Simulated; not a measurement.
This script for a composite energy at a relaxed geometry of CH₃S, SMILES [CH2]S with the Python package of the program (0.2.0) holds a mistake.

The script, `composite_ch3s.py`:
```python
"""A composite energy for CH3S: DFT geometry, MP2 basis limit, coupled-cluster correction."""

import itertools
import warnings

import dft as az
from ase.data import atomic_numbers, covalent_radii
import numpy as np

GEOMETRY = """
C    -0.10240   -0.59620    0.12580
S     0.82640    0.84540    0.30950
H    -1.02310   -0.54210   -0.58460
H     0.14600   -1.43780    0.67570
H     0.20300    1.65710   -0.56780
"""


def main() -> None:
    warnings.simplefilter("ignore", az.DeckWarning)

    mol = az.Crystal.molecule()
    for line in GEOMETRY.strip().splitlines():
        symbol, *xyz = line.split()
        mol = mol.atom(symbol, [float(v) for v in xyz])

    base = mol.calculation()
    base = base.basis(gaussian="def2-SVP")
    base = base.functional("b3lyp")
    base = base.spin("collinear", total=1)
    symbols = [site.symbol for site in mol.cartesian_sites]
    start = np.array([site.position_ang for site in mol.cartesian_sites], dtype=float)
    r = base.relax(force_tolerance=0.01, max_steps=30).run().report
    end = np.array(r["positions_ang"])
    # pairs closer than 1.2 times the sum of covalent radii, before or after
    radius = [covalent_radii[atomic_numbers[s]] for s in symbols]
    span = lambda where, i, j: np.linalg.norm(where[i] - where[j])
    bonded = [(i, j) for i, j in itertools.combinations(range(len(symbols)), 2) if min(span(start, i, j), span(end, i, j)) < 1.2 * (radius[i] + radius[j])]
    print("pair        before    after (A)")
    for i, j in bonded:
        print(f"{symbols[i]}{i}-{symbols[j]}{j}".ljust(10), f"{span(start, i, j):8.4f} {span(end, i, j):8.4f}")
    for first, second in list(itertools.combinations(bonded, 2)):
        shared = set(first) & set(second)
        if shared and symbols[(j := shared.pop())] != "H":
            i, k = sorted((set(first) | set(second)) - {j})
            u, v = end[i] - end[j], end[k] - end[j]
            angle = np.degrees(np.arccos(np.clip(u @ v / np.linalg.norm(u) / np.linalg.norm(v), -1, 1)))
            print(f"final angle {symbols[i]}{i}-{symbols[j]}{j}-{symbols[k]}{k}: {angle:.2f} deg")

    minimum = az.Crystal.molecule()
    for symbol, place in zip(symbols, end):
        minimum = minimum.atom(symbol, place.tolist())
    at_minimum = minimum.calculation().spin("collinear", total=1)
    # MP2 extrapolated to the basis limit, plus the small-basis difference CCSD(T) - MP2
    level = lambda method, basis: at_minimum.basis(gaussian=basis).correlation(method).run().report()
    small, large, cluster = level("mp2", "cc-pVDZ"), level("mp2", "cc-pVTZ"), level("ccsd_t", "cc-pVDZ")
    corr = lambda each: (each["free_energy_ev"] - each["reference_energy_ev"]) / 27.211386246
    mp2_limit = (27 * corr(large) - 8 * corr(small)) / 19
    pieces = {"HF / cc-pVTZ": large["reference_energy_ev"] / 27.211386246, "MP2 correlation, DZ-TZ limit": mp2_limit, "CCSD(T) - MP2 / cc-pVDZ": corr(cluster) - corr(small)}
    for name, value in pieces.items():
        print(f"{name:32s} {value:14.6f} Ha")
    print(f"{'sum':32s} {sum(pieces.values()):14.6f} Ha")
    print("T1 diagnostic", round(cluster["correlation"]["coupled_cluster"]["t1_diagnostic"], 4))


if __name__ == "__main__":
    main()
```

`python composite_ch3s.py` gives:
```text
pair        before    after (A)
C0-S1        1.7247   1.7324
C0-H2        1.1642   1.0898
C0-H3        1.0356   1.0905
S1-H4        1.3480   1.3532
final angle S1-C0-H2: 121.63 deg
final angle S1-C0-H3: 116.30 deg
final angle C0-S1-H4: 98.04 deg
final angle H2-C0-H3: 120.84 deg
Traceback (most recent call last):
  File "composite_ch3s.py", line 67, in <module>
    main()
    ~~~~^^
  File "composite_ch3s.py", line 56, in main
    small, large, cluster = level("mp2", "cc-pVDZ"), level("mp2", "cc-pVTZ"), level("ccsd_t", "cc-pVDZ")
                            ~~~~~^^^^^^^^^^^^^^^^^^
  File "composite_ch3s.py", line 55, in <lambda>
    level = lambda method, basis: at_minimum.basis(gaussian=basis).correlation(method).run().report()
                                  ~~~~~~~~~~~~~~~~~~~~~~~~~~~~~~~~~~~~~~~~~~~~~~~~~~~~~~~~~~~~~~~~~^^
TypeError: 'dict' object is not callable
```

Why does it end like this?

The fault: report is a dict, not a method. The cap on steps that the faulty run carried goes too. The correction:

```diff
--- before
+++ after
@@ -32,3 +32,3 @@
     start = np.array([site.position_ang for site in mol.cartesian_sites], dtype=float)
-    r = base.relax(force_tolerance=0.01, max_steps=30).run().report
+    r = base.relax(force_tolerance=0.01).run().report
     end = np.array(r["positions_ang"])
@@ -54,3 +54,3 @@
     # MP2 extrapolated to the basis limit, plus the small-basis difference CCSD(T) - MP2
-    level = lambda method, basis: at_minimum.basis(gaussian=basis).correlation(method).run().report()
+    level = lambda method, basis: at_minimum.basis(gaussian=basis).correlation(method).run().report
     small, large, cluster = level("mp2", "cc-pVDZ"), level("mp2", "cc-pVTZ"), level("ccsd_t", "cc-pVDZ")
```

After the fix:

```console
$ python composite_ch3s.py
pair        before    after (A)
C0-S1        1.7247   1.7324
C0-H2        1.1642   1.0898
C0-H3        1.0356   1.0905
S1-H4        1.3480   1.3532
final angle S1-C0-H2: 121.63 deg
final angle S1-C0-H3: 116.30 deg
final angle C0-S1-H4: 98.04 deg
final angle H2-C0-H3: 120.84 deg
HF / cc-pVTZ                        -437.128411 Ha
MP2 correlation, DZ-TZ limit          -0.358495 Ha
CCSD(T) - MP2 / cc-pVDZ               -0.042960 Ha
sum                                 -437.529865 Ha
T1 diagnostic 0.0186
```

Caveats:
- Total energies depend on the basis set; only differences at equal settings carry meaning.
- The sum leaves out core correlation, relativity, the Hartree-Fock basis error and zero-point energy; a DZ-TZ extrapolation is rough.
- The species is open-shell (spin multiplicity 2).
- b3lyp holds the VWN-RPA fit, as in Gaussian; the form of ORCA and Turbomole is b3lyp5.
- Inner cores stay frozen, so this is valence correlation.
- For Al to Cl the sets with a tight d function, cc-pV(X+d)Z, are usual.
- An extrapolation from small basis sets is rough.
- The whole script took 16 s on 1 thread of Arm Neoverse V2 (shared host), peak memory 0.22 GiB.

(A comment or docstring line of the script was reworded after the run, the code is as it ran.)
